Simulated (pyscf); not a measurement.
## Exchange of hydrogen for fluorine: `[CH]#[CH]` + `[F][F]` → `[CH]#[C][F]` + `[FH]`

Gas phase, singlet surface, charge 0. Bonds broken: C1–H3, F5–F6. Bonds formed: C1–F6, H3–F5. Optimised with ωB97X-D3(BJ)/def2-SVP in PySCF.

Transition state (Å):

```xyz
6

C     -0.3507     0.4618     0.0470
C     -0.0756    -0.0725    -1.0675
H     -1.0364     1.1742     0.5142
H      0.2815    -0.6111    -1.9330
F      0.6012     0.3793     2.8084
F      0.5609    -0.0612     1.0095
```

One imaginary mode, 178i cm⁻¹; descent along it reached the two sides named. At the saddle F–F is breaking and C–F forming, while C–H is still whole: the hydrogen moves to the other fluorine only later on the way down.

| bond | change | reactant side (Å) | saddle | product side |
|---|---|---|---|---|
| C1–H3 | breaks | 1.077 | 1.094 | 2.232 |
| F5–F6 | breaks | 1.384 | 1.853 | 3.1 |
| C1–F6 | forms | 3.0 | 1.425 | 1.272 |
| H3–F5 | forms | 4.6 | 2.9 | 0.928 |

Electronic energies relative to the separated reactants (kJ/mol):

| level | barrier | reaction energy | reverse barrier |
|---|---|---|---|
| ωB97X-D3(BJ)/def2-TZVP | 133.3 | -392.4 | 525.7 |
| PBE/def2-TZVP | -16.9 | -380.6 | 363.7 |
| r²SCAN/def2-TZVP | 4.7 | -390.7 | 395.4 |
| B3LYP-D3(BJ)/def2-TZVP | 44.5 | -390.2 | 434.7 |
| PBE0-D3(BJ)/def2-TZVP | 61.4 | -403.3 | 464.7 |
| M06-2X/def2-TZVP | 139.5 | -418.8 | 558.3 |
| ωB97M-D3(BJ)/def2-TZVP | 131.0 | -394.6 | 525.6 |
| HF/def2-TZVP | 271.2 | -432.9 | 704.1 |

With ωB97M-D3(BJ)/def2-TZVP energies and thermal terms (ideal gas, 1 atm, RRHO with modes under 100 cm⁻¹ raised to 100, one conformer, R ln 2 for chiral ones without a mode under 150 cm⁻¹), in kJ/mol:

```json
[
 {"T (K)": "298", "ΔH‡": "128.4", "ΔG‡": "162.0", "ΔH": "-392.6", "ΔG": "-392.7"},
 {"T (K)": "600", "ΔH‡": "128.3", "ΔG‡": "196.0", "ΔH": "-391.2", "ΔG": "-393.5"},
 {"T (K)": "900", "ΔH‡": "128.4", "ΔG‡": "229.9", "ΔH": "-390.8", "ΔG": "-394.7"},
 {"T (K)": "1200", "ΔH‡": "128.7", "ΔG‡": "263.7", "ΔH": "-390.9", "ΔG": "-396.0"}
]
```

At PBE this geometry lies under the reactants; that is no barrier but a single point on another level's saddle, and PBE's own saddle, if it has one, was not sought. One saddle was located; it need not be the lowest between these sides. The saddle was run spin-restricted, and that solution is unstable towards spin polarisation: a lower, biradical-like one exists, so the barriers above can be well too high.
